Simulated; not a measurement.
**AlNH (doublet): the correlation ladder at distance N2–H3 = 0.936 Å, 6-31G**

How much of the correlation energy of AlNH (doublet) does each wave-function method recover here?

The runs use an electronic-structure code, Gaussian basis; 6-31G, core rule «outside noble gas», up to 6 orbitals frozen.

Plan: UHF; CCSD(T) on ROHF; CCSD(T) on UHF; BCCD(T) on ROHF; CISD; CCSDT(Q) on ROHF; CCSDT(Q) on UHF; CCSDTQ on ROHF; CASSCF and MRCISD+Q, 3 electrons in 3 orbitals; CASSCF and NEVPT2, 3 electrons in 3 orbitals; CASSCF and MRCISD+Q, 9 electrons in 9 orbitals; CASSCF and NEVPT2, 9 electrons in 9 orbitals; Full CI.

18 further runs of the same task are left out: 1 for a mislabelled method, 1 for a known fault of the program, 15 that didn't finish, 1 set aside as unsound or not needed.

## 1. The system

The geometry derives from a PBE0/def2-TZVP stationary point (not a proven minimum). One bond is set to the value named and the two fragments are kept rigid.

3 atoms, charge 0, spin multiplicity 2.

Atoms are counted from 1 here; the program's logs count them from 0.

Bond lengths: Al1–N2 1.737 Å, N2–H3 0.936 Å. Angles: Al1–N2–H3 130.8°.

As a file:

```xyz
3
AlHN
Al    0.0000    0.0340    0.6352
N     0.0000   -0.1053   -1.0967
H     0.0000    0.5524   -1.7626
```

## 2. UHF

The input, in.yaml:

```yaml
crystal:
  periodic: [false, false, false]
  atoms:
    - {symbol: Al, position_ang: [0.000000, 0.034030, 0.635154]}
    - {symbol: N, position_ang: [0.000000, -0.105307, -1.096676]}
    - {symbol: H, position_ang: [0.000000, 0.552417, -1.762631]}
basis:
  gaussian: {orbitals: 6-31G}
magnetization: {spin_polarized: true, initial_magnetization: 1}
hamiltonian: {xc: hf}
output: {orbitals: {seedname: orbitals}}
```

Run with:

```sh
$ dft run in.yaml --threads 1 --pin off --events-out ev --progress --plain --max-ram 2393MiB
```

After this run come: CCSD(T) on ROHF; CCSD(T) on UHF; BCCD(T) on ROHF; CISD; CCSDT(Q) on ROHF; CCSDT(Q) on UHF; CCSDTQ on ROHF; CASSCF and MRCISD+Q, 3 electrons in 3 orbitals; CASSCF and NEVPT2, 3 electrons in 3 orbitals; CASSCF and MRCISD+Q, 9 electrons in 9 orbitals; CASSCF and NEVPT2, 9 electrons in 9 orbitals; Full CI.

**Question.** What will the summary of the whole plan be? Wanted: FCI below the RHF energy; RMP2 from FCI; UMP2 from FCI; RCCSD from FCI; RCCSD(T) from FCI; UCCSD(T) from FCI; RCCSDT(Q) from FCI; UCCSDT(Q) from FCI; NEVPT2 pair from FCI.

**Answer**, as computed:

| quantity | value |
| --- | --- |
| FCI below the RHF energy | -4.0675 eV |
| RMP2 from FCI | +1050.3 meV |
| UMP2 from FCI | +982.4 meV |
| RCCSD from FCI | +185.3 meV |
| RCCSD(T) from FCI | +68.4 meV |
| UCCSD(T) from FCI | +72.7 meV |
| RCCSDT(Q) from FCI | -8.5 meV |
| UCCSDT(Q) from FCI | -7.6 meV |
| NEVPT2 pair from FCI | +786.2 meV |
| MRCISD+Q pair from FCI | +246.8 meV |
| NEVPT2 valence from FCI | +486.4 meV |
| levels within 1 kcal/mol (43 meV) | RCCSDT, UCCSDT, RCCSDT(Q), UCCSDT(Q), RCCSDTQ |
| T1 diagnostic | 0.118 |
| effectively unpaired electrons | 1.17 |

In words: RCCSD(T) lands +68.4 meV from the yardstick (1.7 % of the correlation energy). RCCSDT(Q), UCCSDT(Q) fall below full CI: unrestricted runs freeze a spin-polarised core, another one than full CI's, and coupled cluster isn't variational. The occupations are near whole numbers, but T1 = 0.118 shows that the orbitals relax strongly. Of the multireference levels listed MRCISD+Q valence comes nearest in total energy (+151.5 meV), which doesn't show that its space is the better one. Coupled cluster took another determinant than the lowest Hartree-Fock one. These misses are within one basis, not against nature; the frozen cores of restricted and unrestricted runs differ, which can shift their rows.

Run times: 13 timed runs behind this (inputs of 3 atoms) took 0.45 s to 5.3 min of wall time each (median 3 s), on one thread of Arm Neoverse V1. For example: BCCD(T)/6-31G, 2.1 s; CCSD(T)/6-31G (2 runs), 2.1 to 3 s each; CCSDT(Q)/6-31G (2 runs), 5.5 to 6 s each; CCSDTQ/6-31G, 49 s. Each time covers all that its run computed. The hosts were shared with other jobs. The program was a development build.
